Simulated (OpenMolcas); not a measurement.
**C4H7ClO (SMILES C=COCCCl): a chain of runs**

Wanted: the energy (HF/ANO-RCC-MB), then a single-point energy (CASSCF(4,4)/ANO-RCC-VDZ), then a single-point energy (CASPT2(4,4)/ANO-RCC-VDZ) of C4H7ClO. 

The results are computed with OpenMolcas 26.06.

## (1) Starting point

The species is C4H7ClO (13 atoms), meant as a singlet with charge 0. SMILES: `C=COCCCl`. Geometry: relaxed at GFN2-xTB. This is a higher conformer, about 11 kJ/mol above the lowest found by a separate search.

Bond lengths: C1–C2 1.322 Å, C2–O3 1.363 Å, O3–C4 1.410 Å, C4–C5 1.521 Å, C5–Cl6 1.775 Å, C1–H7 1.073 Å, C1–H8 1.074 Å, C2–H9 1.085 Å, C4–H10 1.099 Å, C4–H11 1.099 Å, C5–H12 1.090 Å, C5–H13 1.090 Å. Some angles: C1–C2–O3 122.1°, C2–O3–C4 115.9°, O3–C4–C5 107.0°, C4–C5–Cl6 109.8°, C1–C2–H9 122.1°, O3–C2–H9 115.8°, C2–C1–H7 120.8°, C2–C1–H8 121.1°, O3–C4–H10 110.7°, O3–C4–H11 110.7°.

## (2) A single-point energy at HF/ANO-RCC-MB (DKH2) (run 1)

Contents of mol.xyz:

```xyz
13

C     -1.579460    -1.939700     0.979330
C     -0.770630    -1.318790     0.138300
O     -0.272480    -0.076440     0.397490
C      0.583220     0.461300    -0.585430
C      1.012280     1.837270    -0.098410
Cl     2.104990     2.581580    -1.282660
H     -1.960910    -2.916570     0.754600
H     -1.875250    -1.482240     1.905410
H     -0.461650    -1.765170    -0.800990
H      0.061250     0.549580    -1.549030
H      1.465610    -0.179630    -0.725000
H      1.545520     1.759090     0.848610
H      0.147500     2.489740     0.017770
```

Contents of step1.inp:

```
* C4H7ClO Hartree-Fock

&gateway
  coord=mol.xyz
  basis=ANO-RCC-MB
  group=NoSym

&seward

&scf
  prorbitals=1 1
```

Launch:

```bash
$ export MOLCAS_MEM=1860
$ pymolcas step1.inp > step1.log
```

Log:

```text
--- Start Module: gateway ---
[...]
--- Stop Module: gateway /rc=_RC_ALL_IS_WELL_ ---
--- Start Module: seward ---
[...]
      Basis functions           41
--- Stop Module: seward /rc=_RC_ALL_IS_WELL_ ---
[...]
--- Start Module: scf ---
[...]
       Convergence after  10 Iterations
[...]
::    Total SCF energy                               -691.0929342839
[...]
      Total spin, S                                     0.0000000000
[...]
      Total electronic charge=   56.000000
      Total            charge=   -0.000000
[...]
      Dipole Moment (debye):
      Origin of the operator (angstrom)=    0.5575    0.7166   -0.3097
                   X= -5.0085E-01               Y= -1.2842E+00               Z= -3.1830E-01           Total=  1.4147E+00
      Quadrupole Moment (debye*angstrom):
[...]
--- Stop Module: scf /rc=_RC_ALL_IS_WELL_ ---
[...]
```

Run time: 5.7 s. Hardware: 1 thread of Arm Neoverse V1, shared host; peak memory 0.39 GiB.

## (3) A single-point energy at CASSCF(4,4)/ANO-RCC-VDZ (DKH2, RICD fitting) (run 2)

mol.xyz is that of step 2.

Contents of step2.input:

```
&GATEWAY
Coord=mol.xyz
Basis=ANO-RCC-MB
Group=NoSym
&SEWARD
&RASSCF
FileOrb=$CurrDir/step1.ScfOrb
Spin=1
Nactel=4 0 0
Inactive=26
Ras2=4
OrbListing=Nothing
>>> COPY $Project.RunFile RUNFIL1
>>> COPY $Project.RasOrb INPORB
&GATEWAY
Coord=mol.xyz
Basis=ANO-RCC-VDZ
Group=NoSym
RICD
&SEWARD
>>> COPY $Project.RunFile RUNFIL2
&EXPBAS
&RASSCF
FileOrb=$Project.ExpOrb
Spin=1
Nactel=4 0 0
Inactive=26
Ras2=4
OrbListing=Nothing
```

Launch:

```bash
$ export MOLCAS_MEM=1860
$ pymolcas step2.input > step2.log
```

Log:

```text
--- Start Module: gateway ---
[...]
--- Stop Module: gateway /rc=_RC_ALL_IS_WELL_ ---
[...]
      Basis functions           41
[...]
      Number of active orbitals                  4
[...]
      Spin quantum number                      0.0
[...]
      Active orbitals                            4
[...]
      Number of CSFs                            20
[...]
      Number of root(s) required                 1
[...]
      Convergence after 22 iterations
[...]
      printout of CI-coefficients larger than  0.05 for root  1
      energy=    -691.143805
      conf/sym  1111     Coeff  Weight
             1  2200  -0.96663 0.93437
             6  2020   0.22339 0.04990
            14  0202   0.12213 0.01492
      Natural orbitals and occupation numbers for root  1
      sym 1:   1.968556   1.898585   0.101415   0.031444
      ************************************************************************************************************************
      *                                                    Final results                                                     *
[...]
::    RASSCF root number  1 Total energy:   -691.14380532
[...]
      Basis functions           72
[...]
--- Start Module: expbas ---
[...]
--- Stop Module: expbas /rc=_RC_ALL_IS_WELL_ ---
--- Start Module: rasscf ---
[...]
      Convergence after 13 iterations
[...]
      Natural orbitals and occupation numbers for root  1
      sym 1:   1.970601   1.910751   0.089249   0.029399
      ************************************************************************************************************************
      *                                                    Final results                                                     *
[...]
::    RASSCF root number  1 Total energy:   -691.38594241
[...]
      Total electronic charge=   56.000000
      Total            charge=   -0.000000
[...]
      Dipole Moment (debye):
      Origin of the operator (angstrom)=    0.5575    0.7166   -0.3097
                   X= -7.6148E-01               Y= -1.7184E+00               Z= -2.6074E-01           Total=  1.8975E+00
      Quadrupole Moment (debye*angstrom):
[...]
--- Stop Module: rasscf /rc=_RC_ALL_IS_WELL_ ---
[...]
```

Wall time 11 s (1 thread of Arm Neoverse V1, shared host); peak memory 0.39 GiB.

## (4) The energy at CASPT2(4,4)/ANO-RCC-VDZ (DKH2, RICD fitting, ipea shift 0.25 Eh, pt2 variant SS) (run 3)

mol.xyz is that of step 3.

Contents of step3.input:

```
>>> EXPORT MOLCAS_PRINT=2
&GATEWAY
COORD
mol.xyz
BASIS
ANO-RCC-VDZ
GROUP
NoSym
RICD
&SEWARD
&RASSCF
FILEORB
$CurrDir/step2.RasOrb
SPIN
1
NACTEL
4 0 0
INACTIVE
26
RAS2
4
ORBLISTING
Nothing
&CASPT2
IMAGINARY
0.2
```

Launch:

```bash
$ export MOLCAS_MEM=1860
$ pymolcas step3.input > step3.log
```

Log:

```text
--- Start Module: gateway ---
[...]
--- Stop Module: gateway /rc=_RC_ALL_IS_WELL_ ---
[...]
      Basis functions           72
[...]
--- Start Module: rasscf ---
[...]
      Number of active orbitals                  4
[...]
      Spin quantum number                      0.0
[...]
      Active orbitals                            4
[...]
      Number of CSFs                            20
[...]
      Number of root(s) required                 1
[...]
      Convergence after  4 iterations
[...]
      printout of CI-coefficients larger than  0.05 for root  1
      energy=    -691.385942
      conf/sym  1111     Coeff  Weight
             1  2200  -0.97022 0.94133
             6  2020   0.20968 0.04396
            14  0202   0.11848 0.01404
      Natural orbitals and occupation numbers for root  1
      sym 1:   1.970601   1.910750   0.089250   0.029399
      ************************************************************************************************************************
      *                                                    Final results                                                     *
[...]
::    RASSCF root number  1 Total energy:   -691.38594240
[...]
      Total electronic charge=   56.000000
      Total            charge=   -0.000000
[...]
      Dipole Moment (debye):
      Origin of the operator (angstrom)=    0.5575    0.7166   -0.3097
                   X= -7.6155E-01               Y= -1.7185E+00               Z= -2.6070E-01           Total=  1.8976E+00
      Quadrupole Moment (debye*angstrom):
[...]
--- Stop Module: rasscf /rc=_RC_ALL_IS_WELL_ ---
[...]
--- Start Module: caspt2 ---
[...]
      E2 (Variational):          -0.4706616938
      Total energy:            -691.8566040972
[...]
      Reference weight:           0.85285
[...]
::    CASPT2 Root  1     Total energy:   -691.85660410
[...]
--- Stop Module: caspt2 /rc=_RC_ALL_IS_WELL_ ---
[...]
```

Run time: 4.5 s. Hardware: 1 thread of Arm Neoverse V1, shared host; peak memory 0.083 GiB.

## (5) What came out

```
                                                      quantity          value
                            run 1, HF/ANO-RCC-MB: total energy  -691.09293 Eh
                           run 1, HF/ANO-RCC-MB: dipole moment         1.41 D
                             run 1, HF/ANO-RCC-MB: HOMO energy      -10.90 eV
                             run 1, HF/ANO-RCC-MB: LUMO energy        4.97 eV
                           run 1, HF/ANO-RCC-MB: HOMO–LUMO gap       15.87 eV
                  run 2, CASSCF(4,4)/ANO-RCC-VDZ: total energy  -691.38594 Eh
run 2, CASSCF(4,4)/ANO-RCC-VDZ: dipole moment (CASSCF density)         1.90 D
                  run 3, CASPT2(4,4)/ANO-RCC-VDZ: total energy  -691.85660 Eh
run 3, CASPT2(4,4)/ANO-RCC-VDZ: dipole moment (CASSCF density)         1.90 D
```
